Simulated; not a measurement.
# C2H5N: a torsion, relaxed point by point, part 3 of 3

Wanted for C2H5N: a torsion, relaxed point by point.

Gaussian bases.

**25. Turn 100°, B2PLYP/def2-TZVPP**

input.yaml

```yaml
crystal:
  periodic: [false, false, false]
  atoms:
    - { symbol: H, position_ang: [2.02061182, -0.12557706, -0.06296573] }
    - { symbol: "N", position_ang: [1.07992709, -0.47935081, -0.23221561] }
    - { symbol: C, position_ang: [0.20945059, 0.35610741, 0.14411897] }
    - { symbol: C, position_ang: [-1.24866664, 0.06575218, 0.04166241] }
    - { symbol: H, position_ang: [0.47390361, 1.32170947, 0.59823919] }
    - { symbol: H, position_ang: [-1.42965573, -0.71514535, -0.69664487] }
    - { symbol: H, position_ang: [-1.63125238, -0.26328251, 1.01315978] }
    - { symbol: H, position_ang: [-1.80738577, 0.96341121, -0.23502448] }
basis:
  gaussian: { orbitals: def2-TZVPP }
hamiltonian:
  xc: { name: B2PLYP }
```

Command:

```console
$ dft run input.yaml --threads 4 --pin off --max-ram 10240MiB --backend cpu --events-out ev --progress --plain --runs-dir out
```

The log of the run, shortened:

```text
Warning: RAYON_NUM_THREADS=4 ignored (pool sized by the plan → 4); use --threads N
[...]
Functional definition: B2PLYP
[...]
956 factors; integrals over basis functions are off by at most 1.1e-3 eV
[...]
mean field -3638.42426475 eV, -133.7096255170 hartree, gradient 6.7e-6 eV, S^2 0.000000; 0 other end points of the search recorded, 0 dependent functions left out
3 core orbitals not correlated: weight in the atoms' cores, before any rotation towards them, 1.000 or more for the frozen orbitals, at most 0.000 for the correlated occupied ones
reference -3638.42440643 eV, -133.7096307236 hartree; 9, 9 occupied and 151, 151 virtual orbitals, 956 factors
second order -17.93855132 eV of doubles, -0.00000000 eV of singles
Total energy: -3643.26781528 eV, -133.8876227160 hartree
```

Wall time 3.9 s (4 threads of Intel Xeon at 2.50GHz (Skylake/Cascade Lake), shared host); peak memory 0.27 GiB.

**26. Turn 0°, CCSD(T)/cc-pV(T+d)Z**

input.yaml

```yaml
crystal:
  periodic: [false, false, false]
  atoms:
    - { symbol: H, position_ang: [2.0199729, -0.11963116, -0.07375956] }
    - { symbol: "N", position_ang: [1.0797491, -0.48022784, -0.23155052] }
    - { symbol: C, position_ang: [0.20818349, 0.34791944, 0.15860525] }
    - { symbol: C, position_ang: [-1.24820888, 0.06657922, 0.04208729] }
    - { symbol: H, position_ang: [0.47058222, 1.31832532, 0.60406513] }
    - { symbol: H, position_ang: [-1.73631901, 0.83461935, -0.56591572] }
    - { symbol: H, position_ang: [-1.40992797, -0.91223291, -0.40835404] }
    - { symbol: H, position_ang: [-1.72163185, 0.09850861, 1.02832217] }
basis:
  gaussian: { orbitals: "cc-pV(T+d)Z.json" }
correlation:
  method: ccsd_t
```

Command:

```console
$ dft run input.yaml --threads 4 --pin off --max-ram 10240MiB --backend cpu --events-out ev --progress --plain --runs-dir out
```

The log of the run, shortened:

```text
Warning: RAYON_NUM_THREADS=4 ignored (pool sized by the plan → 4); use --threads N
[...]
Functional definition: HF
[...]
906 factors; integrals over basis functions are off by at most 1.0e-3 eV
[...]
mean field -3622.55080581 eV, -133.1262866605 hartree, gradient 5.9e-6 eV, S^2 0.000000; 0 other end points of the search recorded, 0 dependent functions left out
3 core orbitals not correlated: weight in the atoms' cores, before any rotation towards them, 1.000 or more for the frozen orbitals, at most 0.000 for the correlated occupied ones
reference -3622.55080581 eV, -133.1262866605 hartree; 9, 9 occupied and 148, 148 virtual orbitals, 906 factors
second order -14.80634545 eV of doubles, -0.00000000 eV of singles
cycle   1  -15.07636542 eV  change   -2.7e-1 eV  update   8.0e-2
[...]
cycle   9  -15.53735077 eV  change   -1.1e-7 eV  update   1.2e-5
perturbative correction -0.65448640 eV, -0.0240519315 hartree
Total energy: -3638.74264298 eV, -133.7213257012 hartree
```

Run time: 16 s. Hardware: 4 threads of Intel Xeon at 2.50GHz (Skylake/Cascade Lake), shared host; peak memory 1.2 GiB.

**27. Turn 20°, CCSD(T)/cc-pV(T+d)Z**

input.yaml

```yaml
crystal:
  periodic: [false, false, false]
  atoms:
    - { symbol: H, position_ang: [2.01764959, -0.12062838, -0.08408959] }
    - { symbol: "N", position_ang: [1.07586868, -0.48833196, -0.21281691] }
    - { symbol: C, position_ang: [0.20911961, 0.34765238, 0.17102096] }
    - { symbol: C, position_ang: [-1.24970612, 0.06910901, 0.05557245] }
    - { symbol: H, position_ang: [0.47709189, 1.33333291, 0.57766313] }
    - { symbol: H, position_ang: [-1.65567452, 0.59614496, -0.81446483] }
    - { symbol: H, position_ang: [-1.41731531, -0.99831962, -0.08883114] }
    - { symbol: H, position_ang: [-1.79424668, 0.41860924, 0.93565225] }
basis:
  gaussian: { orbitals: "cc-pV(T+d)Z.json" }
correlation:
  method: ccsd_t
```

Command:

```console
$ dft run input.yaml --threads 4 --pin off --max-ram 10240MiB --backend cpu --events-out ev --progress --plain --runs-dir out
```

The log of the run, shortened:

```text
Warning: RAYON_NUM_THREADS=4 ignored (pool sized by the plan → 4); use --threads N
[...]
[... 1 set-up line as earlier in the session ...]
[...]
906 factors; integrals over basis functions are off by at most 9.5e-4 eV
[...]
mean field -3622.53443709 eV, -133.1256851210 hartree, gradient 6.1e-6 eV, S^2 0.000000; 0 other end points of the search recorded, 0 dependent functions left out
3 core orbitals not correlated: weight in the atoms' cores, before any rotation towards them, 1.000 or more for the frozen orbitals, at most 0.000 for the correlated occupied ones
reference -3622.53443709 eV, -133.1256851210 hartree; 9, 9 occupied and 148, 148 virtual orbitals, 906 factors
second order -14.80740075 eV of doubles, -0.00000000 eV of singles
cycle   1  -15.07778267 eV  change   -2.7e-1 eV  update   8.0e-2
[...]
cycle   9  -15.53898612 eV  change   -2.6e-7 eV  update   1.3e-5
perturbative correction -0.65461872 eV, -0.0240567944 hartree
Total energy: -3638.72804193 eV, -133.7207891225 hartree
```

Wall time 15 s (4 threads of Intel Xeon at 2.50GHz (Skylake/Cascade Lake), shared host); peak memory 1.2 GiB.

**28. Turn 40°, CCSD(T)/cc-pV(T+d)Z**

input.yaml

```yaml
crystal:
  periodic: [false, false, false]
  atoms:
    - { symbol: H, position_ang: [2.01683475, -0.12574526, -0.08374493] }
    - { symbol: "N", position_ang: [1.07311651, -0.49020993, -0.20501784] }
    - { symbol: C, position_ang: [0.21147013, 0.35330014, 0.17299597] }
    - { symbol: C, position_ang: [-1.25147876, 0.07429467, 0.05839556] }
    - { symbol: H, position_ang: [0.48640621, 1.34183627, 0.56674538] }
    - { symbol: H, position_ang: [-1.58231017, 0.27704756, -0.96499784] }
    - { symbol: H, position_ang: [-1.44781862, -0.98119736, 0.25226999] }
    - { symbol: H, position_ang: [-1.8398605, 0.69152166, 0.73826102] }
basis:
  gaussian: { orbitals: "cc-pV(T+d)Z.json" }
correlation:
  method: ccsd_t
```

Command:

```console
$ dft run input.yaml --threads 4 --pin off --max-ram 10240MiB --backend cpu --events-out ev --progress --plain --runs-dir out
```

The log of the run, shortened:

```text
Warning: RAYON_NUM_THREADS=4 ignored (pool sized by the plan → 4); use --threads N
[...]
[... 1 set-up line as earlier in the session ...]
[...]
906 factors; integrals over basis functions are off by at most 9.5e-4 eV
[...]
mean field -3622.49723660 eV, -133.1243180282 hartree, gradient 6.1e-6 eV, S^2 0.000000; 0 other end points of the search recorded, 0 dependent functions left out
3 core orbitals not correlated: weight in the atoms' cores, before any rotation towards them, 1.000 or more for the frozen orbitals, at most 0.000 for the correlated occupied ones
reference -3622.49723660 eV, -133.1243180282 hartree; 9, 9 occupied and 148, 148 virtual orbitals, 906 factors
second order -14.80830529 eV of doubles, -0.00000000 eV of singles
cycle   1  -15.07986528 eV  change   -2.7e-1 eV  update   8.0e-2
[...]
cycle   9  -15.54147547 eV  change    2.1e-7 eV  update   1.4e-5
perturbative correction -0.65469206 eV, -0.0240594893 hartree
Total energy: -3638.69340412 eV, -133.7195162065 hartree
```

It took 15 s on 4 threads of Intel Xeon at 2.50GHz (Skylake/Cascade Lake), shared host; peak memory 1.2 GiB.

**29. Turn 60°, CCSD(T)/cc-pV(T+d)Z**

input.yaml

```yaml
crystal:
  periodic: [false, false, false]
  atoms:
    - { symbol: H, position_ang: [2.01869694, -0.13024817, -0.0728112] }
    - { symbol: "N", position_ang: [1.07424355, -0.48526991, -0.21356383] }
    - { symbol: C, position_ang: [0.21322899, 0.36009185, 0.16109352] }
    - { symbol: C, position_ang: [-1.25208618, 0.07541472, 0.05090707] }
    - { symbol: H, position_ang: [0.49022237, 1.33853699, 0.57713885] }
    - { symbol: H, position_ang: [-1.52383121, -0.08138072, -0.99564859] }
    - { symbol: H, position_ang: [-1.49564019, -0.84507604, 0.58597636] }
    - { symbol: H, position_ang: [-1.85562737, 0.88919225, 0.45315254] }
basis:
  gaussian: { orbitals: "cc-pV(T+d)Z.json" }
correlation:
  method: ccsd_t
```

Command:

```console
$ dft run input.yaml --threads 4 --pin off --max-ram 10240MiB --backend cpu --events-out ev --progress --plain --runs-dir out
```

The log of the run, shortened:

```text
Warning: RAYON_NUM_THREADS=4 ignored (pool sized by the plan → 4); use --threads N
[...]
[... 1 set-up line as earlier in the session ...]
[...]
907 factors; integrals over basis functions are off by at most 9.8e-4 eV
[...]
mean field -3622.47361067 eV, -133.1234497913 hartree, gradient 5.9e-6 eV, S^2 0.000000; 0 other end points of the search recorded, 0 dependent functions left out
3 core orbitals not correlated: weight in the atoms' cores, before any rotation towards them, 1.000 or more for the frozen orbitals, at most 0.000 for the correlated occupied ones
reference -3622.47361067 eV, -133.1234497913 hartree; 9, 9 occupied and 148, 148 virtual orbitals, 907 factors
second order -14.80761393 eV of doubles, -0.00000000 eV of singles
cycle   1  -15.08039050 eV  change   -2.7e-1 eV  update   8.0e-2
[...]
cycle   9  -15.54229187 eV  change   -8.1e-7 eV  update   1.4e-5
perturbative correction -0.65455741 eV, -0.0240545411 hartree
Total energy: -3638.67045995 eV, -133.7186730238 hartree
```

It took 15 s on 4 threads of Intel Xeon at 2.50GHz (Skylake/Cascade Lake), shared host; peak memory 1.2 GiB.

**30. Turn 80°, CCSD(T)/cc-pV(T+d)Z**

input.yaml

```yaml
crystal:
  periodic: [false, false, false]
  atoms:
    - { symbol: H, position_ang: [2.02012609, -0.13019533, -0.06279292] }
    - { symbol: "N", position_ang: [1.07736912, -0.47953829, -0.22808164] }
    - { symbol: C, position_ang: [0.21205888, 0.36161957, 0.14653458] }
    - { symbol: C, position_ang: [-1.25057307, 0.07103444, 0.04299961] }
    - { symbol: H, position_ang: [0.48354988, 1.32739146, 0.59506632] }
    - { symbol: H, position_ang: [-1.47283138, -0.42742724, -0.9013826] }
    - { symbol: H, position_ang: [-1.55610023, -0.59112139, 0.8581213] }
    - { symbol: H, position_ang: [-1.84454817, 0.9837517, 0.11269747] }
basis:
  gaussian: { orbitals: "cc-pV(T+d)Z.json" }
correlation:
  method: ccsd_t
```

Command:

```console
$ dft run input.yaml --threads 4 --pin off --max-ram 10240MiB --backend cpu --events-out ev --progress --plain --runs-dir out
```

The log of the run, shortened:

```text
Warning: RAYON_NUM_THREADS=4 ignored (pool sized by the plan → 4); use --threads N
[...]
[... 1 set-up line as earlier in the session ...]
[...]
906 factors; integrals over basis functions are off by at most 9.4e-4 eV
[...]
mean field -3622.49091376 eV, -133.1240856681 hartree, gradient 3.8e-6 eV, S^2 0.000000; 0 other end points of the search recorded, 0 dependent functions left out
3 core orbitals not correlated: weight in the atoms' cores, before any rotation towards them, 1.000 or more for the frozen orbitals, at most 0.000 for the correlated occupied ones
reference -3622.49091376 eV, -133.1240856681 hartree; 9, 9 occupied and 148, 148 virtual orbitals, 906 factors
second order -14.80734652 eV of doubles, -0.00000000 eV of singles
cycle   1  -15.07962799 eV  change   -2.7e-1 eV  update   8.0e-2
[...]
cycle   9  -15.54137941 eV  change   -9.1e-8 eV  update   1.4e-5
perturbative correction -0.65456429 eV, -0.0240547941 hartree
Total energy: -3638.68685746 eV, -133.7192756212 hartree
```

It took 14 s on 4 threads of Intel Xeon at 2.50GHz (Skylake/Cascade Lake), shared host; peak memory 1.2 GiB.

**31. Turn 100°, CCSD(T)/cc-pV(T+d)Z**

input.yaml

```yaml
crystal:
  periodic: [false, false, false]
  atoms:
    - { symbol: H, position_ang: [2.02061182, -0.12557706, -0.06296573] }
    - { symbol: "N", position_ang: [1.07992709, -0.47935081, -0.23221561] }
    - { symbol: C, position_ang: [0.20945059, 0.35610741, 0.14411897] }
    - { symbol: C, position_ang: [-1.24866664, 0.06575218, 0.04166241] }
    - { symbol: H, position_ang: [0.47390361, 1.32170947, 0.59823919] }
    - { symbol: H, position_ang: [-1.42965573, -0.71514535, -0.69664487] }
    - { symbol: H, position_ang: [-1.63125238, -0.26328251, 1.01315978] }
    - { symbol: H, position_ang: [-1.80738577, 0.96341121, -0.23502448] }
basis:
  gaussian: { orbitals: "cc-pV(T+d)Z.json" }
correlation:
  method: ccsd_t
```

Command:

```console
$ dft run input.yaml --threads 4 --pin off --max-ram 10240MiB --backend cpu --events-out ev --progress --plain --runs-dir out
```

The log of the run, shortened:

```text
Warning: RAYON_NUM_THREADS=4 ignored (pool sized by the plan → 4); use --threads N
[...]
[... 1 set-up line as earlier in the session ...]
[...]
906 factors; integrals over basis functions are off by at most 9.2e-4 eV
[...]
mean field -3622.53010541 eV, -133.1255259349 hartree, gradient 3.7e-6 eV, S^2 0.000000; 0 other end points of the search recorded, 0 dependent functions left out
3 core orbitals not correlated: weight in the atoms' cores, before any rotation towards them, 1.000 or more for the frozen orbitals, at most 0.000 for the correlated occupied ones
reference -3622.53010541 eV, -133.1255259349 hartree; 9, 9 occupied and 148, 148 virtual orbitals, 906 factors
second order -14.80689376 eV of doubles, -0.00000000 eV of singles
cycle   1  -15.07767913 eV  change   -2.7e-1 eV  update   8.0e-2
[...]
cycle   9  -15.53894646 eV  change    9.8e-8 eV  update   1.3e-5
perturbative correction -0.65455898 eV, -0.0240545987 hartree
Total energy: -3638.72361085 eV, -133.7206262833 hartree
```

It took 13 s on 4 threads of Intel Xeon at 2.50GHz (Skylake/Cascade Lake), shared host; peak memory 1.2 GiB.

**32. All points**

Energy above each level's lowest point, in kJ/mol:

```tsv
turn (°)	PBE0-D4/def2-TZVP	wB97M-V/def2-TZVPP	PBE-D4/def2-TZVPP	B2PLYP/def2-TZVPP	CCSD(T)/cc-pV(T+d)Z
0	0.00	0.00	0.00	0.00	0.00
20	1.52	1.36	1.50	1.47	1.41
40	4.95	4.45	4.86	4.82	4.75
60	7.17	6.46	7.04	7.00	6.96
80	5.64	5.07	5.56	5.47	5.38
100	1.98	1.78	1.96	1.90	1.84
```

**33. Summary of results**

This closing draws on all 3 parts.

| quantity | value |
| --- | --- |
| highest less lowest point, PBE0-D4/def2-TZVP | 7.17 kJ/mol |
| highest less lowest point, wB97M-V/def2-TZVPP | 6.46 kJ/mol |
| highest less lowest point, PBE-D4/def2-TZVPP | 7.04 kJ/mol |
| highest less lowest point, B2PLYP/def2-TZVPP | 7.00 kJ/mol |
| highest less lowest point, CCSD(T)/cc-pV(T+d)Z | 6.96 kJ/mol |

The highest point of the scan lies 6.5 to 7.2 kJ/mol above the lowest, by level. These are electronic energies on the points scanned, without zero-point energy.
